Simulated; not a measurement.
We consider chalcopyrite AgGaS₂, described by PBEsol (plane waves, PAW).

Run with plane-wave cutoff 520 eV, 8×8×8 k mesh, Fermi–Dirac smearing 0.01 eV, no spin polarisation, scalar-relativistic PAW data made under PBE.

On both sides of the equilibrium volume: at 20.537 Å³/atom the pressure is 1.53 GPa and the direct gap at Γ 0.994 eV; at 21.375 Å³/atom they are -1.37 GPa and 0.867 eV. The fitted bulk modulus is 72.3 GPa.

Question: Work out the volume deformation potential of this gap and its pressure coefficient, in two ways.

Answer: a_V = dE_g/d ln V = (0.867 − 0.994)/ln(21.375/20.537) = -3.18 eV. Since dP = −B d ln V, dE_g/dP = −a_V/B = 44 meV/GPa. Straight from the pressures: (0.994 − 0.867)/(1.53 − (-1.37)) = 44 meV/GPa. At this level and over this range the gap at Γ widens under pressure.

Spin–orbit coupling is not included.
